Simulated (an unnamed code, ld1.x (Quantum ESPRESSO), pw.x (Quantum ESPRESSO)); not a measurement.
## pw.x on bcc At: one setting changed

Potential: norm-conserving Troullier–Martins (Kleinman–Bylander form), ld1.x (Quantum ESPRESSO) 7.5, PBEsol; core [Xe] 4f14, reference 5d10 6s2 6p5; waves: 6p (bound): rc 1.85 bohr; 5d (bound): rc 1.90 bohr; 6s (bound): rc 1.45 bohr; local part: the s channel; core correction: a·sin(br)/r model core, default radius (core density twice the valence density).

The reference run (k-mesh 11³, cutoffs 170/680 Ry, Fermi–Dirac 0.01 Ry, mixing_beta 0.4, conv_thr 1e-9, no spin) gives 0.27 GPa at 37.183 Å³/atom, where all-electron LAPW gives -0.13 GPa. This run, with its own iteration cap, changes mixing_mode to TF.

```
&control
  calculation='scf', prefix='x', pseudo_dir='./', outdir='./tmp', tstress=.true., disk_io='none'
/
&system
  ibrav=0, nat=1, ntyp=1, ecutwfc=170, ecutrho=680, nbnd=17,
  occupations='smearing', smearing='fd', degauss=0.01
/
&electrons
  conv_thr=1e-09, mixing_beta=0.4, electron_maxstep=60, mixing_mode='TF'
/
ATOMIC_SPECIES
At 1.0 At.UPF
CELL_PARAMETERS angstrom
  -2.10262333 2.10262333 2.10262333
  2.10262333 -2.10262333 2.10262333
  2.10262333 2.10262333 -2.10262333
ATOMIC_POSITIONS crystal
At 0.0000 0.0000 0.0000
K_POINTS automatic
11 11 11 0 0 0
```

```bash
pw.x < At.scf.in > At.scf.out
```

Q: How does the run end?

A: It converges in 8 iterations; the free energy moves by +0.0 meV/atom and the pressure by +0.00 GPa. The result is that of the reference run.

```
Message from routine setup:
     using ibrav=0 with symmetry is DISCOURAGED, use correct ibrav instead
     lattice parameter (alat)  =       6.8821  a.u.
     unit-cell volume          =     250.9233 (a.u.)^3
     number of electrons       =        17.00
     number of Kohn-Sham states=           17
     kinetic-energy cutoff     =     170.0000  Ry
     charge density cutoff     =     680.0000  Ry
     scf convergence threshold =      1.0E-09
     Exchange-correlation= PBESOL
     number of k points=    56  Fermi-Dirac smearing, width (Ry)=  0.0100
     iteration #  1     ecut=   170.00 Ry     beta= 0.40
     total energy              =    -229.46117180 Ry
     estimated scf accuracy    <       0.00124466 Ry
     iteration #  2     ecut=   170.00 Ry     beta= 0.40
     total energy              =    -229.46100873 Ry
     estimated scf accuracy    <       0.00068566 Ry
     iteration #  3     ecut=   170.00 Ry     beta= 0.40
     total energy              =    -229.46107877 Ry
     estimated scf accuracy    <       0.00000382 Ry
     [... 2 iterations left out ...]
     iteration #  6     ecut=   170.00 Ry     beta= 0.40
     total energy              =    -229.46107972 Ry
     estimated scf accuracy    <          6.7E-09 Ry
     iteration #  7     ecut=   170.00 Ry     beta= 0.40
     total energy              =    -229.46107972 Ry
     estimated scf accuracy    <          4.8E-09 Ry
     iteration #  8     ecut=   170.00 Ry     beta= 0.40
     the Fermi energy is     9.2082 ev
!    total energy              =    -229.46107972 Ry
     estimated scf accuracy    <          4.0E-11 Ry
     smearing contrib. (-TS)   =      -0.00693876 Ry
     The total energy is F=E-TS. E is the sum of the following terms:
     one-electron contribution =     -80.56321553 Ry
     hartree contribution      =      47.00350372 Ry
     xc contribution           =     -63.54641880 Ry
     ewald contribution        =    -132.34801036 Ry
     convergence has been achieved in   8 iterations
          total   stress  (Ry/bohr**3)                   (kbar)     P=        2.66
     Message from routine punch:
     Nothing written, as per user request (disk_io='none')
```

The run took about 98 s on one core of a shared host (Neoverse-V2, 32 threads, 247 GiB, load 18).
